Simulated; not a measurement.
Nudged elastic band run: AlFH₃P

Input file:

```yaml
crystal:
  periodic: [false, false, false]
  atoms:
    - { symbol: F, position_ang: [-1.547574, -1.269675, 0.911376] }
    - { symbol: Al, position_ang: [-0.468225, -0.768523, -0.2239] }
    - { symbol: P, position_ang: [1.227982, 0.546818, 0.407189] }
    - { symbol: H, position_ang: [-0.626069, -1.344257, -1.615642] }
    - { symbol: H, position_ang: [1.066009, 1.392956, -0.722507] }
    - { symbol: H, position_ang: [0.389876, 1.378681, 1.197384] }
basis:
  gaussian: { orbitals: STO-3G }
hamiltonian:
  xc: pbe
neb:
  order_check: false
  images: 9
  f_tol: 0.05
  max_iterations: 60
  initial_path: idpp
  final_atoms:
    - { symbol: F, position_ang: [-1.64464733, -1.17959469, 0.85897733] }
    - { symbol: Al, position_ang: [-0.56834934, -0.67523931, -0.27796216] }
    - { symbol: P, position_ang: [0.36045765, 1.34874673, -0.06186699] }
    - { symbol: H, position_ang: [-0.37338172, -1.57715965, -1.47920656] }
    - { symbol: H, position_ang: [0.62104049, 1.16398501, 1.3227657] }
    - { symbol: H, position_ang: [1.64687925, 0.85526191, -0.40880732] }
```

Run as:

```bash
$ dft run input.yaml --threads 1 --pin off --max-ram 2048MiB --backend cpu --events-out ev --progress --plain --runs-dir out
```

Output, in part (warnings, iteration lines, the closing report on the highest movable image, with atoms numbered from 0):

```
NEB end point (image 0): max|allowed force component| = 5.687e-3 eV/Å (the criterion of neb.relax_end_points is 1.000e-2)
NEB end point (image 10): max|allowed force component| = 5.622e-3 eV/Å (the criterion of neb.relax_end_points is 1.000e-2)
NEB iter   1: max|band force component| = 6.106e-1 eV/Å  barrier→ = 0.2292 eV  barrier← = 0.2292 eV  Δτ_max = 0.2000 Å  (238 SCF iters)
NEB iter   2: max|band force component| = 5.737e-1 eV/Å  barrier→ = 0.1426 eV  barrier← = 0.1426 eV  Δτ_max = 0.1101 Å  (222 SCF iters)
NEB iter   3: max|band force component| = 1.425e-1 eV/Å  barrier→ = 0.0945 eV  barrier← = 0.0946 eV  CI = image 5  Δτ_max = 0.0434 Å  (194 SCF iters)
NEB iter   4: max|band force component| = 4.894e-2 eV/Å  barrier→ = 0.0911 eV  barrier← = 0.0911 eV  CI = image 5  Δτ_max = 0.0000 Å  (388 SCF iters)
Total energy: -18416.62479294 eV, -676.7984779037 hartree
Atom 0 at    -1.912950    -0.446203     0.212301 Å, force     0.012067    -0.009944    -0.016140 eV/Å
Atom 1 at    -0.392059    -0.802674    -0.303715 Å, force    -0.004423     0.013941     0.021715 eV/Å
Atom 2 at     1.268569     0.679053     0.041401 Å, force     0.034006     0.001976     0.012327 eV/Å
Atom 3 at    -0.213375    -2.146847    -0.975335 Å, force    -0.020542    -0.015656    -0.012564 eV/Å
Atom 4 at     0.454246     1.758967    -0.402737 Å, force    -0.021772    -0.000347     0.003072 eV/Å
Atom 5 at     0.837569     0.893705     1.381984 Å, force     0.000664     0.010030    -0.008410 eV/Å
Dipole moment:    -0.160685    -0.034628     0.011807 e Å
```

The run converged. A vibrational analysis at the climbing image gives one clearly imaginary mode, 129i cm⁻¹: a first-order saddle point. Limits of this set-up: minimal basis.

Final band (atoms are numbered from 1 in the order of the input):

| image | path coordinate (Å) | energy (eV) | dihedral F1–Al2–P3–H5 (°) |
| --- | --- | --- | --- |
| 0 | 0.00 | 0.000 | -137 |
| 1 | 0.39 | 0.009 | -119 |
| 2 | 0.78 | 0.031 | -100 |
| 3 | 1.17 | 0.059 | -82 |
| 4 | 1.55 | 0.082 | -64 |
| 5 | 1.94 | 0.091 | -46 |
| 6 | 2.33 | 0.082 | -27 |
| 7 | 2.72 | 0.060 | -9 |
| 8 | 3.11 | 0.032 | 9 |
| 9 | 3.50 | 0.009 | 27 |
| 10 | 3.88 | 0.000 | 45 |

Run time: 31 s on 1 thread of Arm Neoverse V2 (shared host), peak memory 0.08 GiB.
